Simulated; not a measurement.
A nudged elastic band was laid between two geometries of CH₄OSi (7 atoms, charge 0, multiplicity 1).

Method: RKS PBE-D4/def2-SVP.

| Item | Value |
| --- | --- |
| movable images | 9 |
| climbing image | yes |
| spring | 5.0 eV/Å² |
| optimiser | quadratic models (default) |
| start path | through a guess of the saddle point |
| force threshold | 0.05 eV/Å |
| iteration limit | 60 |
| end points | relaxed |

Image 0:

```xyz
7
Properties=species:S:1:pos:R:3
C -0.519 0.488 -0.338
O -0.455 -0.445 0.725
Si 0.814 -1.413 1.253
H -1.315 0.184 -1.051
H 0.451 0.560 -0.882
H -0.786 1.489 0.063
H 1.869 -0.931 0.185
```

Image 10:

```xyz
7
Properties=species:S:1:pos:R:3
C -0.383 0.618 -0.302
O 0.232 0.218 0.909
Si 1.027 -1.208 1.310
H -0.286 -0.162 -1.092
H 0.083 1.560 -0.662
H -1.460 0.820 -0.122
H 0.848 -1.915 -0.088
```

(1) What changes between the two ends?

(2) Give the energies along the band, and the barrier.

(3) What is the geometry of the highest image?

(4) What are the harmonic wavenumbers there?

The band took 17 iterations and about 4 core-minutes.

## Answers

(1) No bond is made or broken. The dihedral H5–C1–O2–Si3 goes from 0 to -122°. The two ends are copies of one structure, up to a mirror image or an exchange of like atoms.

(2) It converged. The highest image is number 6 of 0 to 10, 0.055 eV above the ends, which have the same energy within 2 meV. A vibrational analysis at the climbing image gives one clearly imaginary mode, 166i cm⁻¹: a first-order saddle point.

| image | path coordinate (Å) | energy (eV) | dihedral H5–C1–O2–Si3 (°) |
| --- | --- | --- | --- |
| 0 | 0.00 | 0.000 | 0 |
| 1 | 0.23 | 0.004 | -10 |
| 2 | 0.45 | 0.014 | -21 |
| 3 | 0.68 | 0.029 | -31 |
| 4 | 0.90 | 0.042 | -40 |
| 5 | 1.13 | 0.052 | -51 |
| 6 | 1.36 | 0.055 | -60 |
| 7 | 1.70 | 0.047 | -75 |
| 8 | 2.05 | 0.028 | -90 |
| 9 | 2.39 | 0.008 | -106 |
| 10 | 2.74 | 0.000 | -122 |

(3) 
```xyz
7
Properties=species:S:1:pos:R:3:forces:R:3
C -0.457 0.583 -0.266 0.00 0.00 0.00
O -0.150 -0.062 0.963 0.01 -0.01 0.00
Si 0.906 -1.337 1.269 0.00 0.00 -0.01
H -0.886 -0.131 -1.002 0.00 0.00 0.00
H 0.448 1.042 -0.720 0.00 0.00 0.00
H -1.201 1.384 -0.076 0.00 0.00 0.00
H 1.403 -1.547 -0.212 0.00 0.00 0.01
```

(4) 166i, 266, 347, 720, 849, 1090, 1120, 1146, 1404, 1415, 1422, 1831, 2946, 3033, 3050 cm⁻¹.

Run time: 3.6 min on 1 thread of Arm Neoverse V2, with other jobs on the host, peak memory 0.11 GiB.
